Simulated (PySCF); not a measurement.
C₂H₂Cl (SMILES [CH-]=CCl), charge -1, singlet, at the geometry of the source list (in this run its highest filled SCF level lies above zero, so its values depend strongly on the basis, on diffuse functions most of all). Base run: DF-B3LYP/def2-SVP in PySCF.

Here is a job for PySCF.
```python
from pyscf import gto, scf, dft

mol = gto.Mole()
mol.atom = '''
    C    -0.30653300   -0.14551000    0.00000000
    C     0.99669000    0.12698100    0.00000000
    Cl   -0.93808800   -1.75650600    0.00000000
    H    -1.07763100    0.61543700    0.00000000
    H     1.32556300    1.15959900    0.00000000
'''
mol.basis = 'def2-svp'
mol.charge = -1
mol.verbose = 5
mol.build()

mf = dft.RKS(mol)
mf.xc = 'b3lyp'
mf = mf.density_fit(auxbasis='def2-universal-jkfit')
mf.kernel()
```

The base run was repeated with changes; each row names its change, and settings that it needs were set with it.

```
change                 basis functions      E (Eh)  HOMO (eV)  HOMO-LUMO gap (eV)  core-seconds (rough)
---------------------  ---------------  ----------  ---------  ------------------  --------------------
base                                56  -537.33403       1.86                5.43                     3
basis = STO-3G                      21  -531.40956       6.44                6.31                     2
basis = pcseg-0                     35  -536.79273       2.02                5.49                     2
basis = 3-21G                       35  -534.87369       2.43                5.50                     2
basis = cc-pVDZ                     56  -537.54724       1.82                5.44                     3
basis = cc-pV(D+d)Z                 61  -537.54947       1.81                5.38                     4
basis = 6-311G**                    74  -537.58129       1.44                4.96                     4
basis = aug-pcseg-1                 91  -537.54070       0.53                2.54                     7
basis = 6-311+G(2d,p)              101  -537.60284       0.60                3.57                     6
basis = def2-TZVP                  111  -537.60271       1.04                5.19                     6
basis = cc-pVTZ                    122  -537.60381       1.23                5.02                     7
basis = def2-TZVPD                 138  -537.60987       0.68                3.10                     8
basis = def2-QZVP                  244  -537.62809       0.78                4.53                    20
```

Totals compare only among sets that treat the same electrons; sets with core potentials leave the core out.
